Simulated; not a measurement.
Input (HF/def2-TZVP):

Input:
```yaml
crystal:
  periodic: [false, false, false]
  atoms:
    - {symbol: C, position_ang: [0.00819413, 0.01326082, -1.13371283]}
    - {symbol: Cl, position_ang: [-0.00477402, -0.00772595, 0.66051769]}
    - {symbol: H, position_ang: [0.01747178, 1.04777215, -1.46340501]}
    - {symbol: H, position_ang: [0.89974992, -0.50396843, -1.47517859]}
    - {symbol: H, position_ang: [-0.88522815, -0.49202752, -1.48794019]}
basis:
  gaussian:
    orbitals: def2-TZVP
hamiltonian:
  xc: {name: HF}
relax: {f_tol: 0.003, max_steps: 100}
```

Output:

```
Functional definition: HF
integrals: 0.02 GiB planned
687 factors; their error is unknown
mean field: 0.13 GiB planned
mean field evaluation 1: about -13581.4832 eV, gradient 1.5e1 eV
mean field evaluation 2: about -13582.0661 eV, gradient 3.6e0 eV
mean field evaluation 4: about -13582.1184 eV, gradient 3.6e-1 eV
mean field evaluation 8: about -13582.2863 eV, gradient 2.2e-5 eV
mean field -13582.28629219 eV, -499.1398148338 hartree, gradient 8.5e-6 eV, S^2 0.000000; 0 other end points of the search recorded, 0 dependent functions left out
the calculation of the forces begins
reference -13582.28629219 eV, -499.1398148338 hartree; 13, 13 occupied and 73, 73 virtual orbitals, 687 factors
relax step   1: F+E_penalty+E_count = -13582.28629219 eV  Δ(F+E_penalty+E_count) = +0.000e0 eV  max|allowed force component| = 3.034e-1 eV/Å  Δτ_max = 0.0000 Å  (31 SCF iters, accepted)
these checks for a lower state are left out or cut short: starts, cluster_reference, orbital_swaps, neighbouring_geometries, increment
integrals: 0.02 GiB planned
687 factors; their error is unknown
mean field: 0.13 GiB planned
mean field evaluation 16: about -13582.2918 eV, gradient 3.3e-1 eV
mean field -13582.29192237 eV, -499.1400217390 hartree, gradient 2.3e-5 eV, S^2 0.000000; 0 other end points of the search recorded, 0 dependent functions left out
the calculation of the forces begins
reference -13582.29192237 eV, -499.1400217390 hartree; 13, 13 occupied and 73, 73 virtual orbitals, 687 factors
relax step   2: F+E_penalty+E_count = -13582.29192237 eV  Δ(F+E_penalty+E_count) = -5.630e-3 eV  max|allowed force component| = 1.160e-1 eV/Å  Δτ_max = 0.0085 Å  (29 SCF iters, accepted)
these checks for a lower state are left out or cut short: starts, cluster_reference, orbital_swaps, neighbouring_geometries, increment
integrals: 0.02 GiB planned
687 factors; their error is unknown
mean field: 0.13 GiB planned
mean field -13582.29245765 eV, -499.1400414103 hartree, gradient 2.3e-5 eV, S^2 0.000000; 0 other end points of the search recorded, 0 dependent functions left out
the calculation of the forces begins
reference -13582.29245765 eV, -499.1400414103 hartree; 13, 13 occupied and 73, 73 virtual orbitals, 687 factors
relax step   3: F+E_penalty+E_count = -13582.29245765 eV  Δ(F+E_penalty+E_count) = -5.353e-4 eV  max|allowed force component| = 5.132e-2 eV/Å  Δτ_max = 0.0029 Å  (30 SCF iters, accepted)
these checks for a lower state are left out or cut short: starts, cluster_reference, orbital_swaps, neighbouring_geometries, increment
integrals: 0.02 GiB planned
687 factors; their error is unknown
mean field: 0.13 GiB planned
mean field evaluation 32: about -13582.2925 eV, gradient 6.4e-4 eV
mean field -13582.29249198 eV, -499.1400426719 hartree, gradient 2.3e-5 eV, S^2 0.000000; 0 other end points of the search recorded, 0 dependent functions left out
the calculation of the forces begins
reference -13582.29249198 eV, -499.1400426719 hartree; 13, 13 occupied and 73, 73 virtual orbitals, 687 factors
relax step   4: F+E_penalty+E_count = -13582.29249198 eV  Δ(F+E_penalty+E_count) = -3.433e-5 eV  max|allowed force component| = 1.482e-2 eV/Å  Δτ_max = 0.0008 Å  (30 SCF iters, accepted)
these checks for a lower state are left out or cut short: starts, cluster_reference, orbital_swaps, neighbouring_geometries, increment
integrals: 0.02 GiB planned
687 factors; their error is unknown
mean field: 0.13 GiB planned
mean field -13582.29249462 eV, -499.1400427688 hartree, gradient 2.3e-5 eV, S^2 0.000000; 0 other end points of the search recorded, 0 dependent functions left out
the calculation of the forces begins
reference -13582.29249462 eV, -499.1400427688 hartree; 13, 13 occupied and 73, 73 virtual orbitals, 687 factors
relax step   5: F+E_penalty+E_count = -13582.29249462 eV  Δ(F+E_penalty+E_count) = -2.637e-6 eV  max|allowed force component| = 5.371e-3 eV/Å  Δτ_max = 0.0006 Å  (30 SCF iters, accepted)
these checks for a lower state are left out or cut short: starts, cluster_reference, orbital_swaps, neighbouring_geometries, increment
integrals: 0.02 GiB planned
687 factors; their error is unknown
mean field: 0.13 GiB planned
mean field -13582.29249541 eV, -499.1400427979 hartree, gradient 2.3e-5 eV, S^2 0.000000; 0 other end points of the search recorded, 0 dependent functions left out
the calculation of the forces begins
reference -13582.29249541 eV, -499.1400427979 hartree; 13, 13 occupied and 73, 73 virtual orbitals, 687 factors
relax step   6: F+E_penalty+E_count = -13582.29249541 eV  Δ(F+E_penalty+E_count) = -7.919e-7 eV  max|allowed force component| = 8.176e-5 eV/Å  Δτ_max = 0.0002 Å  (30 SCF iters, accepted)
integrals: 0.02 GiB planned
687 factors; their error is unknown
mean field: 0.13 GiB planned
mean field evaluation 64: about -13582.2925 eV, gradient 2.7e-5 eV
mean field -13582.29249541 eV, -499.1400427979 hartree, gradient 2.3e-5 eV, S^2 0.000000; 1 other end points of the search recorded, 0 dependent functions left out
the calculation of the forces begins
reference -13582.29249541 eV, -499.1400427979 hartree; 13, 13 occupied and 73, 73 virtual orbitals, 687 factors
Total energy: -13582.29249541 eV, -499.1400427979 hartree
Atom 0 at     0.008191     0.013255    -1.133250 Å, force    -0.000001    -0.000001     0.000082 eV/Å
Atom 1 at    -0.004688    -0.007587     0.648630 Å, force     0.000001     0.000001    -0.000073 eV/Å
Atom 2 at     0.017391     1.039671    -1.459691 Å, force     0.000001     0.000074    -0.000002 eV/Å
Atom 3 at     0.892771    -0.499938    -1.471373 Å, force     0.000064    -0.000037    -0.000003 eV/Å
Atom 4 at    -0.878252    -0.488090    -1.484035 Å, force    -0.000064    -0.000037    -0.000004 eV/Å
Dipole moment:     0.003217     0.005206    -0.445053 e Å
```
